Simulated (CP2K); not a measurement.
**CH4Si (SMILES C=[SiH2]), step by step**

Wanted: a geometry optimisation (GFN1-xTB), then a geometry optimisation, then a band of images between two shapes (GFN1-xTB) of CH4Si. 

The calculation is run with CP2K 2026.2.

2 further runs of the same task are left out: 2 set aside as unsound or not needed.

**1. The system as given**

CH4Si has 6 atoms, charge 0, and is taken as a singlet. As SMILES, `C=[SiH2]`. The shape is that of a GFN2-xTB optimisation. The run starts from this shape.

Bond lengths: C1–Si2 1.748 Å, C1–H3 1.077 Å, C1–H4 1.077 Å, Si2–H5 1.458 Å, Si2–H6 1.458 Å. Angles: C1–Si2–H5 124.5°, C1–Si2–H6 124.6°, Si2–C1–H3 122.4°, Si2–C1–H4 122.5°, H5–Si2–H6 110.9°, H3–C1–H4 115.0°.

**2. A structure relaxation at GFN1-xTB (run 1)**

Contents of job.inp:

```
&GLOBAL
    PROJECT job
    RUN_TYPE GEO_OPT
    PRINT_LEVEL LOW
&END GLOBAL

&FORCE_EVAL
    METHOD QS
    &DFT
        CHARGE 0
        MULTIPLICITY 1
        &QS
            METHOD XTB
            EPS_DEFAULT 1.0E-10
            &XTB
                GFN_TYPE 1
                CHECK_ATOMIC_CHARGES F
            &END XTB
        &END QS
        # no periodic images
        &POISSON
            PERIODIC NONE
            POISSON_SOLVER ANALYTIC
        &END POISSON
        # SCF settings
        &SCF
            SCF_GUESS ATOMIC
            EPS_SCF 1.0E-07
            MAX_SCF 100
            ADDED_MOS 4
            &DIAGONALIZATION
                ALGORITHM STANDARD
            &END DIAGONALIZATION
            &MIXING
                METHOD DIRECT_P_MIXING
                ALPHA 0.4
            &END MIXING
        &END SCF
        &PRINT
            &MOMENTS
                PERIODIC F
                REFERENCE COM
                MAX_MOMENT 1
            &END MOMENTS
            &MULLIKEN OFF
            &END MULLIKEN
            &HIRSHFELD OFF
            &END HIRSHFELD
        &END PRINT
    &END DFT
    &SUBSYS
        # box in angstrom
        &CELL
            ABC [angstrom] 13 12.1 12.9
            PERIODIC NONE
        &END CELL
        &COORD
            UNIT bohr
            C     -1.3959218    -1.0339825    -0.5009664
            Si     1.1551329     0.8537027     0.4124516
            H     -2.6616981    -1.8833200     0.8468430
            H     -1.8196551    -1.4327148    -2.4504835
            H      1.8008712     1.4474735     3.0249791
            H      2.9212709     2.0488411    -1.3328238
        &END COORD
        &TOPOLOGY
            &CENTER_COORDINATES
            &END CENTER_COORDINATES
        &END TOPOLOGY
    &END SUBSYS
&END FORCE_EVAL

&MOTION
    &GEO_OPT
        OPTIMIZER BFGS
        MAX_ITER 100
        MAX_FORCE 4.5E-04
        RMS_FORCE 3.0E-04
    &END GEO_OPT
    # extra output
    &PRINT
        &TRAJECTORY
            &EACH
                GEO_OPT 1
            &END EACH
        &END TRAJECTORY
        &FORCES ON
            &EACH
                GEO_OPT 1
            &END EACH
        &END FORCES
        &RESTART OFF
        &END RESTART
        &RESTART_HISTORY OFF
        &END RESTART_HISTORY
    &END PRINT
&END MOTION
```

Command:

```
OMP_NUM_THREADS=1 cp2k.psmp -i job.inp -o job.out
```

Output:

```text
CP2K| version string:                                       CP2K version 2026.2
[...]
 GLOBAL| Method name                                                        CP2K
[...]
 GLOBAL| Run type                                                        GEO_OPT
[...]
                             - Atoms:                                          6
[...]
                             - Spherical basis functions:                     21
[...]
 Number of electrons:                                                         12
[...]
     1 P_Mix/Diag. 0.40E+00    0.0     0.65862323        -6.0081003806 -6.01E+00
[...]
  *** SCF run converged in    13 steps ***
[...]
 ENERGY| Total FORCE_EVAL ( QS ) energy [hartree]             -6.044546395355044
[...]
 OPT| Step number                                                              0
[...]
 OPT| Total energy [hartree]                                       -6.0445463954
[...]
 OPT| Step number                                                              4
[...]
 OPT| Total energy [hartree]                                       -6.0457506587
[...]
 OPT| Step number                                                              5
[...]
 OPT| Total energy [hartree]                                       -6.0457508960
[...]
 ***                    GEOMETRY OPTIMIZATION COMPLETED                      ***
[...]
     7 DIIS/Diag.  0.13E-07    0.0     0.00000001        -6.0457508960 -3.69E-11
  *** SCF run converged in     7 steps ***
[...]
 TB_DIPOLE| Moment [Debye]          0.69236485       0.51247243       0.24798081
 TB_DIPOLE| Derivative [a.u.]       0.00000000       0.00000000       0.00000000
 ENERGY| Total FORCE_EVAL ( QS ) energy [hartree]             -6.045750896002131
[...]
```

It took 0.42 s on 1 thread of Arm Neoverse V1, shared host.

Steps, from the record of the run:

| step | energy from the first frame kept (eV) | largest force (eV/Å) |
| --- | --- | --- |
| 1 | 0.0000 | 0.5094 |
| 2 | -0.0031 | 0.0293 |
| 3 | -0.0034 | 0.0243 |
| 4 | -0.0035 | 0.0079 |
| 5 | -0.0035 | 0.0037 |
| 6 | -0.0035 | 0.0037 |

After the run. Bond lengths: C1–Si2 1.720 Å, C1–H3 1.089 Å, C1–H4 1.089 Å, Si2–H5 1.442 Å, Si2–H6 1.442 Å. Angles: C1–Si2–H5 123.3°, C1–Si2–H6 123.3°, Si2–C1–H3 124.7°, Si2–C1–H4 124.8°, H5–Si2–H6 113.4°, H3–C1–H4 110.5°.

**3. A structure relaxation at GFN1-xTB (run 2)**

Contents of molecule.inp:

```
&global
    project molecule
    run_type GEO_OPT
    print_level LOW
&end

&force_eval
    method Quickstep
    &dft
        &qs
            method XTB
            eps_default 1.0E-10
            &xtb
                gfn_type 1
                check_atomic_charges F
            &end
        &end
        &poisson
            periodic NONE
            poisson_solver ANALYTIC
        &end
        &scf
            scf_guess ATOMIC
            eps_scf 1.0E-07
            max_scf 100
            added_mos 4
            &diagonalization
                algorithm STANDARD
            &end
            &mixing
                method DIRECT_P_MIXING
                alpha 0.4
            &end
        &end
        &print
            &moments
                periodic F
                reference COM
                max_moment 1
            &end
            &mulliken OFF
            &end
            &hirshfeld OFF
            &end
        &end
    &end
    &subsys
        &cell
            abc 13.1 12.7 12.5
            periodic NONE
        &end
        &coord
            UNIT bohr
            C     -1.3959218    -1.0339825    -0.5009664
            Si     1.1551329     0.8537027     0.4124516
            H     -2.8973092    -0.3394534    -1.6857113
            H     -1.5827099    -2.9757801     0.0766870
            H      1.8008712     1.4474735     3.0249791
            H      2.9212709     2.0488411    -1.3328238
        &end
        &topology
            &center_coordinates
            &end
        &end
    &end
&end

&motion
    &geo_opt
        optimizer BFGS
        max_iter 100
        max_force 4.5E-04
        rms_force 3.0E-04
    &end
    &print
        &trajectory
            &each
                geo_opt 1
            &end
        &end
        &forces ON
            &each
                geo_opt 1
            &end
        &end
        &restart OFF
        &end
        &restart_history OFF
        &end
    &end
&end
```

Command:

```
OMP_NUM_THREADS=1 cp2k.psmp molecule.inp > molecule.out
```

Output:

```text
CP2K| version string:                                       CP2K version 2026.2
[...]
 GLOBAL| Method name                                                        CP2K
[...]
 GLOBAL| Run type                                                        GEO_OPT
[...]
                             - Atoms:                                          6
[...]
                             - Spherical basis functions:                     21
[...]
 Number of electrons:                                                         12
[...]
     1 P_Mix/Diag. 0.40E+00    0.0     0.60958378        -5.9931704843 -5.99E+00
[...]
  *** SCF run converged in    13 steps ***
[...]
 ENERGY| Total FORCE_EVAL ( QS ) energy [hartree]             -6.034232253101954
[...]
 OPT| Step number                                                              0
[...]
 OPT| Total energy [hartree]                                       -6.0342322531
[...]
 OPT| Step number                                                             12
[...]
 OPT| Total energy [hartree]                                       -6.0457509066
[...]
 OPT| Step number                                                             13
[...]
 OPT| Total energy [hartree]                                       -6.0457509082
[...]
 ***                    GEOMETRY OPTIMIZATION COMPLETED                      ***
[...]
     7 DIIS/Diag.  0.57E-07    0.0     0.00000004        -6.0457509082 -9.99E-11
  *** SCF run converged in     7 steps ***
[...]
 TB_DIPOLE| Moment [Debye]          0.69256204       0.51252725       0.24871016
 TB_DIPOLE| Derivative [a.u.]       0.00000000       0.00000000       0.00000000
 ENERGY| Total FORCE_EVAL ( QS ) energy [hartree]             -6.045750908199118
[...]
```

Run time: 0.56 s. Hardware: 1 thread of Arm Neoverse V1, shared host.

Step by step:

| step | energy from the first frame kept (eV) | largest force (eV/Å) |
| --- | --- | --- |
| 1 | 0.0000 | 0.3958 |
| 2 | -0.0409 | 0.9252 |
| 3 | -0.0789 | 1.6374 |
| 4 | -0.1235 | 2.2991 |
| 5 | -0.1846 | 1.1882 |
| 6 | -0.2555 | 0.4079 |
| 7 | -0.2674 | 0.2852 |
| 8 | -0.2749 | 0.0842 |
| 9 | -0.2756 | 0.0865 |
| 10 | -0.2762 | 0.1088 |
| 11 | -0.2764 | 0.0282 |
| 12 | -0.2764 | 0.0055 |
| 13 | -0.2764 | 0.0053 |
| 14 | -0.2764 | 0.0053 |

After the run. Bond lengths: C1–Si2 1.720 Å, C1–H3 1.089 Å, C1–H4 1.089 Å, Si2–H5 1.442 Å, Si2–H6 1.442 Å. Angles: C1–Si2–H5 123.3°, C1–Si2–H6 123.3°, Si2–C1–H3 124.7°, Si2–C1–H4 124.8°, H5–Si2–H6 113.4°, H3–C1–H4 110.5°.

**4. A band of images between two shapes at GFN1-xTB (band type CI-NEB, end cart set, images 5, spring 0.05 Eh/bohr^2) (run 3)**

Contents of start.xyz:

```xyz
6

C      5.681143     5.490192     6.356200
Si     7.009399     6.473332     6.831860
H      4.981682     5.017479     7.044497
H      5.421544     5.253058     5.325312
H      7.323984     6.766713     8.208472
H      7.918318     7.085566     5.894230
```

Contents of end.xyz:

```xyz
6

C      5.793753     6.079497     5.953044
Si     7.121781     7.062338     6.429970
H      5.286163     6.145857     4.991528
H      5.342477     5.303494     6.570048
H      7.771769     6.947379     7.712518
H      7.694882     8.082521     5.586520
```

Contents of job.inp:

```
&GLOBAL
    PROJECT_NAME job
    RUN_TYPE BAND
    PRINT_LEVEL LOW
&END GLOBAL

&FORCE_EVAL
    METHOD Quickstep
    &DFT
        ! Quickstep
        &QS
            METHOD XTB
            EPS_DEFAULT 1.0E-10
            &XTB
                GFN_TYPE 1
                CHECK_ATOMIC_CHARGES F
            &END XTB
        &END QS
        ! cluster boundary conditions
        &POISSON
            PERIODIC NONE
            POISSON_SOLVER ANALYTIC
        &END POISSON
        ! self-consistent field
        &SCF
            SCF_GUESS ATOMIC
            EPS_SCF 1.0E-07
            MAX_SCF 100
            ADDED_MOS 4
            &DIAGONALIZATION
                ALGORITHM STANDARD
            &END DIAGONALIZATION
            &MIXING
                METHOD DIRECT_P_MIXING
                ALPHA 0.4
            &END MIXING
        &END SCF
        &PRINT
            &MULLIKEN OFF
            &END MULLIKEN
            &HIRSHFELD OFF
            &END HIRSHFELD
        &END PRINT
    &END DFT
    ! structure
    &SUBSYS
        &CELL
            ABC 12.9 13.1 13.2
            PERIODIC NONE
        &END CELL
        &TOPOLOGY
            COORD_FILE_NAME start.xyz
            COORD_FILE_FORMAT XYZ
        &END TOPOLOGY
    &END SUBSYS
&END FORCE_EVAL

&MOTION
    &BAND
        BAND_TYPE CI-NEB
        NUMBER_OF_REPLICA 5
        K_SPRING 0.05
        ROTATE_FRAMES T
        ALIGN_FRAMES T
        &CONVERGENCE_CONTROL
            MAX_FORCE 0.001
            RMS_FORCE 0.0007
            MAX_DR 0.005
            RMS_DR 0.003
        &END CONVERGENCE_CONTROL
        &CI_NEB
            NSTEPS_IT 5
        &END CI_NEB
        &OPTIMIZE_BAND
            OPT_TYPE DIIS
            &DIIS
                MAX_STEPS 60
                N_DIIS 3
                NO_LS T
                STEPSIZE 1.0
                MAX_STEPSIZE 2.0
            &END DIIS
        &END OPTIMIZE_BAND
        &REPLICA
            COORD_FILE_NAME start.xyz
        &END REPLICA
        &REPLICA
            COORD_FILE_NAME end.xyz
        &END REPLICA
        &PROGRAM_RUN_INFO
            INITIAL_CONFIGURATION_INFO T
        &END PROGRAM_RUN_INFO
        &CONVERGENCE_INFO ON
        &END CONVERGENCE_INFO
    &END BAND
    &PRINT
        &RESTART OFF
        &END RESTART
        &RESTART_HISTORY OFF
        &END RESTART_HISTORY
    &END PRINT
&END MOTION
```

Command:

```
OMP_NUM_THREADS=1 cp2k.psmp job.inp > job.out
```

Output:

```text
CP2K| version string:                                       CP2K version 2026.2
 CP2K| Input file name                                                   job.inp

[... 136 lines left out ...]
Backtrace for this error:
[... 24 lines left out ...]
#24  0xffffffffffffffff in ???
```

It took 0.97 s on 1 thread of Arm Neoverse V1, shared host; peak memory 0.17 GiB.

The program stopped with an error.

**5. What came out**

```
                                                  quantity                value
                  run 1, GFN1-xTB: total energy at the end          -6.04575 Eh
run 1, GFN1-xTB: dipole moment (from atomic charges alone)               0.90 D
                        run 1, GFN1-xTB: dispersion energy         -3.32 kJ/mol
                  run 2, GFN1-xTB: total energy at the end          -6.04575 Eh
                                           run 3, GFN1-xTB  no result (crashed)
```

The dipole (run 1, GFN1-xTB) comes from point charges on the atoms alone, without atomic dipoles, so it is partial. The optimisation (run 1, GFN1-xTB) took 5 steps and changed the energy by -0.033 eV. The dipole (run 2, GFN1-xTB) comes from point charges on the atoms alone, without atomic dipoles, so it is partial. The optimisation (run 2, GFN1-xTB) took 13 steps and changed the energy by -0.313 eV. 1 of the 3 runs did not end normally.
